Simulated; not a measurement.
Born–Oppenheimer molecular dynamics of C2H5FN2S (11 atoms, charge 0, multiplicity 1). It goes on from the last frame of an earlier run, with new velocities.

These are results of UKS PBE0-D4/STO-3G, not measurements.

```
ensemble                      : NVE (velocity Verlet)
time step                     : 0.5 fs
steps asked                   : 95
starting velocities drawn for : 500 K
seed                          : 603392
```

Frames 1 fs apart, positions in Å.

Velocities at 35 fs (Å/ps):

```
N 6.00 7.58 -5.81
C 12.66 -7.69 9.29
S -2.98 -9.06 2.86
C -5.60 11.63 -0.02
N -1.56 -14.22 0.27
F -0.19 17.43 1.24
H 42.54 13.83 -60.67
H -30.08 -29.89 13.35
H 7.52 -1.69 -30.71
H -75.04 25.69 -64.26
H 7.47 -2.62 -5.76
```

```xyz
11
Properties=species:S:1:pos:R:3 time_fs=35 energy_less_start_eV=-1.439 T=1721
N -1.214 -0.860 0.614
C -0.172 -0.034 0.989
S 1.460 -0.807 0.895
C 0.757 0.549 -0.014
N 0.298 0.309 -1.481
F 1.106 1.958 0.090
H -1.641 -1.330 1.455
H -0.728 -1.560 -0.075
H -0.395 0.491 1.965
H -0.303 1.078 -1.872
H 1.211 0.365 -1.890
11
Properties=species:S:1:pos:R:3 time_fs=36 energy_less_start_eV=-1.369 T=1665
N -1.209 -0.853 0.607
C -0.159 -0.041 0.999
S 1.458 -0.816 0.898
C 0.751 0.563 -0.015
N 0.296 0.295 -1.480
F 1.106 1.975 0.092
H -1.598 -1.319 1.395
H -0.766 -1.586 -0.056
H -0.386 0.490 1.930
H -0.373 1.103 -1.931
H 1.227 0.364 -1.907
11
Properties=species:S:1:pos:R:3 time_fs=37 energy_less_start_eV=-1.092 T=1434
N -1.204 -0.847 0.597
C -0.145 -0.047 1.012
S 1.456 -0.825 0.901
C 0.743 0.579 -0.018
N 0.294 0.280 -1.478
F 1.106 1.990 0.093
H -1.565 -1.322 1.356
H -0.816 -1.603 -0.029
H -0.377 0.493 1.896
H -0.421 1.112 -1.973
H 1.251 0.369 -1.940
11
Properties=species:S:1:pos:R:3 time_fs=38 energy_less_start_eV=-1.024 T=1375
N -1.201 -0.841 0.583
C -0.130 -0.053 1.026
S 1.455 -0.834 0.904
C 0.735 0.597 -0.024
N 0.290 0.267 -1.476
F 1.106 2.004 0.095
H -1.549 -1.347 1.353
H -0.869 -1.613 -0.003
H -0.370 0.507 1.875
H -0.439 1.097 -1.990
H 1.269 0.377 -1.981
11
Properties=species:S:1:pos:R:3 time_fs=39 energy_less_start_eV=-1.177 T=1504
N -1.200 -0.835 0.568
C -0.115 -0.059 1.039
S 1.454 -0.842 0.906
C 0.727 0.617 -0.030
N 0.287 0.255 -1.475
F 1.105 2.017 0.097
H -1.549 -1.385 1.381
H -0.915 -1.626 0.010
H -0.369 0.535 1.874
H -0.425 1.058 -1.982
H 1.269 0.387 -2.020
11
Properties=species:S:1:pos:R:3 time_fs=40 energy_less_start_eV=-1.342 T=1642
N -1.201 -0.829 0.553
C -0.099 -0.065 1.051
S 1.454 -0.850 0.908
C 0.718 0.638 -0.038
N 0.284 0.243 -1.476
F 1.105 2.028 0.099
H -1.555 -1.419 1.416
H -0.948 -1.646 0.005
H -0.372 0.571 1.890
H -0.385 0.998 -1.952
H 1.245 0.397 -2.052
11
Properties=species:S:1:pos:R:3 time_fs=41 energy_less_start_eV=-1.264 T=1572
N -1.206 -0.824 0.541
C -0.084 -0.070 1.062
S 1.455 -0.858 0.911
C 0.709 0.660 -0.047
N 0.283 0.233 -1.477
F 1.104 2.037 0.101
H -1.559 -1.438 1.442
H -0.965 -1.672 -0.018
H -0.376 0.608 1.913
H -0.333 0.930 -1.906
H 1.199 0.404 -2.073
11
Properties=species:S:1:pos:R:3 time_fs=42 energy_less_start_eV=-0.855 T=1229
N -1.214 -0.820 0.531
C -0.070 -0.073 1.073
S 1.457 -0.865 0.912
C 0.700 0.681 -0.056
N 0.285 0.222 -1.477
F 1.103 2.045 0.103
H -1.558 -1.436 1.448
H -0.968 -1.694 -0.050
H -0.378 0.635 1.934
H -0.294 0.878 -1.859
H 1.139 0.408 -2.085
11
Properties=species:S:1:pos:R:3 time_fs=43 energy_less_start_eV=-0.703 T=1102
N -1.224 -0.819 0.523
C -0.057 -0.074 1.083
S 1.460 -0.872 0.914
C 0.692 0.701 -0.065
N 0.291 0.209 -1.475
F 1.103 2.052 0.105
H -1.551 -1.413 1.432
H -0.960 -1.703 -0.083
H -0.376 0.648 1.945
H -0.296 0.866 -1.829
H 1.080 0.407 -2.093
11
Properties=species:S:1:pos:R:3 time_fs=44 energy_less_start_eV=-0.940 T=1295
N -1.237 -0.820 0.517
C -0.046 -0.072 1.093
S 1.463 -0.877 0.915
C 0.684 0.720 -0.074
N 0.298 0.194 -1.471
F 1.101 2.058 0.107
H -1.542 -1.376 1.398
H -0.944 -1.692 -0.109
H -0.368 0.643 1.946
H -0.346 0.897 -1.817
H 1.040 0.404 -2.107
11
Properties=species:S:1:pos:R:3 time_fs=45 energy_less_start_eV=-0.951 T=1304
N -1.251 -0.822 0.512
C -0.037 -0.069 1.101
S 1.467 -0.883 0.916
C 0.677 0.736 -0.082
N 0.306 0.179 -1.464
F 1.100 2.062 0.108
H -1.535 -1.333 1.356
H -0.922 -1.659 -0.126
H -0.354 0.622 1.937
H -0.417 0.941 -1.808
H 1.030 0.404 -2.136
11
Properties=species:S:1:pos:R:3 time_fs=46 energy_less_start_eV=-0.652 T=1052
N -1.264 -0.823 0.506
C -0.032 -0.064 1.107
S 1.472 -0.888 0.916
C 0.671 0.749 -0.088
N 0.311 0.166 -1.455
F 1.099 2.065 0.110
H -1.538 -1.300 1.327
H -0.898 -1.609 -0.132
H -0.338 0.591 1.926
H -0.484 0.971 -1.795
H 1.043 0.408 -2.175
```

Of the whole run (48 fs, mean temperature of the second half 1425 K): The conserved energy stayed within 1.9 meV per atom of its start (net change -0.49 meV per atom), so the integration is sound. The kinetic energy rose, since the run started high on the potential surface and went downhill. A run of 0.048 ps of so small a system gives no equilibrium averages. Limits of this set-up: minimal basis.

Run time: 10 min on 1 thread of Intel(R) Xeon(R) Platinum 8259CL CPU @ 2.50GHz (Skylake/Cascade Lake), with other jobs on the host, peak memory 0.17 GiB.
